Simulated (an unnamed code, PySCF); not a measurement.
Gas-phase reaction (SMILES): O=CC=O -> 2 [CH]=O; the C-C bond at the site shown breaks (other sites are not compared here).

Geometries: B3LYP-D3(BJ)/def2-TZVP minima from the unnamed code, one conformer each, not searched for the lowest. Valence correlation only, unless marked. UHF or UKS for open shells. Spin-orbit coupling is left out. No relativistic terms. Basis-set limits of correlation are two-point, X^-3; Hartree-Fock from the larger set. Unstable Hartree-Fock reference: O=CC=O. Thermal terms are rigid-rotor harmonic-oscillator values from B3LYP-D3(BJ) frequencies (PySCF) at 298.15 K and 1 atm. 1 Eh = 627.5095 kcal/mol. Electronic entropy comes from spin alone.

```json
[
 {"species": "O=CC=O", "E, CCSD(T)/CBS(cc-pVTZ,cc-pVQZ) (unnamed code) (Eh)": "-227.59394", "E, PBE/def2-TZVPD (unnamed code) (Eh)": "-227.66833", "H - E (Eh)": "0.04202", "G - E (Eh)": "0.01116"},
 {"species": "[CH]=O", "E, CCSD(T)/CBS(cc-pVTZ,cc-pVQZ) (unnamed code) (Eh)": "-113.73597", "E, PBE/def2-TZVPD (unnamed code) (Eh)": "-113.77605", "H - E (Eh)": "0.01675", "G - E (Eh)": "-0.00871"}
]
```

Q: Work out ΔE and ΔH, ΔG, ΔS and the equilibrium constant at 298.15 K at the first level, then ΔH at the second.

A: 
1. ΔE = [2×(-113.73597)] - [(-227.59394)] = 0.12200 Eh = 76.6 kcal/mol at CCSD(T)/CBS(cc-pVTZ,cc-pVQZ).
2. The terms H - E add up to -0.00852 Eh, so ΔH = (0.12200 + (-0.00852))×627.5095 = 71.2 kcal/mol.
3. The terms G - E add up to -0.02858 Eh, so ΔG = 58.6 kcal/mol, and ΔS = (-0.00852 - (-0.02858))×627509.5/298.15 = 42.2 cal/(mol K).
4. log10 K = -ΔG/(RT ln 10) = -43.0, with RT ln 10 = 1.3642 kcal/mol.
5. With ΔH and ΔS taken as constant, ΔG changes sign near ΔH/ΔS = 1690 K, a rough figure that leaves out heat capacities.
6. At PBE/def2-TZVPD the same steps give ΔE = 72.9 and ΔH = 67.6 kcal/mol, a shift of -3.6 from the first level.
7. Tabulated enthalpies of formation (O=CC=O -50.8 kcal/mol, ATcT 1.112; [CH]=O 10.0 kcal/mol, G2/97 table) give ΔH = 70.8, so the errors are +0.4 and -3.2 kcal/mol; the tables hold anharmonic motion, scalar relativity, spin-orbit effects, and any other conformers, which both levels lack, and core correlation, which the frozen-core level lacks. G2/97 and CRC values are older and not checked against later work.
